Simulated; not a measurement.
# CH₃Al (triplet): inputs that go wrong

2 inputs are run for CH₃Al (triplet) as typed; the log has to tell whether the result can be used and what must change.

Program: an electronic-structure code, Gaussian basis. Level of theory: the settings change from run to run. These are calculated values, not measurements.

15 further runs of the same task are left out: 2 for a known fault of the program, 6 that didn't finish, 7 set aside as unsound or not needed.

### Step 1. What is computed

The geometry is a PBE0/def2-TZVP stationary point (not a proven minimum) of the parent state, kept for this charge and spin.

5 atoms, charge 0, spin multiplicity 3.

Atoms are counted from 1 here; the program's logs count them from 0.

Bond lengths: Al1–C2 1.782 Å, Al1–H3 1.573 Å, C2–H4 1.086 Å, C2–H5 1.086 Å. Angles: C2–Al1–H3 171.1°, Al1–C2–H4 122.2°, Al1–C2–H5 122.2°, H4–C2–H5 114.3°.

### Step 2. Input 1

in.yaml

```yaml
crystal:
  periodic: [false, false, false]
  atoms:
    - {symbol: Al, position_ang: [-0.022898, 0.000000, 0.584948]}
    - {symbol: C, position_ang: [0.045057, -0.000001, -1.195748]}
    - {symbol: H, position_ang: [0.160619, 0.000001, 2.146962]}
    - {symbol: H, position_ang: [-0.042277, 0.912507, -1.778398]}
    - {symbol: H, position_ang: [-0.042277, -0.912509, -1.778397]}
basis:
  gaussian: {orbitals: 6-31G}
magnetization: {spin_polarized: false, initial_magnetization: 2}
hamiltonian: {xc: {name: PBE0}}
correlation: {method: ccsd, electrons: all}
symmetry: c1
output: {forces: true}
```

Launch:

```sh
> dft run in.yaml --threads 1 --pin off --events-out ev --progress --plain --max-ram 2393MiB
```

Standard output:

```text
Error: YAML parse error: error: line 14 column 1: unknown field `symmetry`, expected one of crystal, accuracy, basis, kpoints, hamiltonian, magnetization, projection, total_charge, correlation, batch, efield, external_charges, scf, relax, neb, saddle, md, ramp, phonons, dielectric, real_time, elastic, magnetic_configurations, gw, evaluate, workflow, output, checkpoint, execution
  --> <input>:14:1
   |
12 | hamiltonian: {xc: {name: PBE0}}
13 | correlation: {method: ccsd, electrons: all}
14 | symmetry: c1
   | ^ unknown field `symmetry`, expected one of crystal, accuracy, basis, kpoints, hamiltonian, magnetization, projection, total_charge, correlation, batch, efield, external_charges, scf, relax, neb, saddle, md, ramp, phonons, dielectric, real_time, elastic, magnetic_configurations, gw, evaluate, workflow, output, checkpoint, execution
15 | output: {forces: true}
   |
```

Wall time 0.03 s (1 thread of Arm Neoverse V1, shared host).

Diagnosis: The run was refused. The input holds a key that the program doesn't read here. To mend it, remove it or spell it as the reference does.

### Step 3. Input 2

in.yaml

```yaml
crystal:
  periodic: [false, false, false]
  atoms:
    - {symbol: Al, position_ang: [-0.022898, 0.000000, 0.584948]}
    - {symbol: C, position_ang: [0.045057, -0.000001, -1.195748]}
    - {symbol: H, position_ang: [0.160619, 0.000001, 2.146962]}
    - {symbol: H, position_ang: [-0.042277, 0.912507, -1.778398]}
    - {symbol: H, position_ang: [-0.042277, -0.912509, -1.778397]}
basis:
  gaussian: {orbitals: cc-pVDZ}
magnetization: {spin_polarized: false, initial_magnetization: 2}
correlation: {method: sc_nevpt2, electrons: outside_noble_gas, active_space: {window: {electrons: 4, orbitals: 4}, states: [{multiplicity: 3, weights: []}]}}
accuracy: high
scf: {lower_state_search: full}
```

Launched as before.

Standard output:

```text
Error: set 0 has no weights, but each of its states needs one positive weight
```

It took 0.03 s on 1 thread of Arm Neoverse V1, shared host.

**Diagnosis.** The run was refused. The list of states asked for (weights, spin or count) can't be met. To mend it, mend what the message names.

### Step 4. How the runs ended

```
input                level    ended                                                               cause    time
    1           CCSD/6-31G  refused            the input holds a key that the program doesn't read here  0.03 s
    2  NEVPT2(4,4)/cc-pVDZ  refused  the list of states asked for (weights, spin or count) can't be met  0.03 s
```

2 refused.
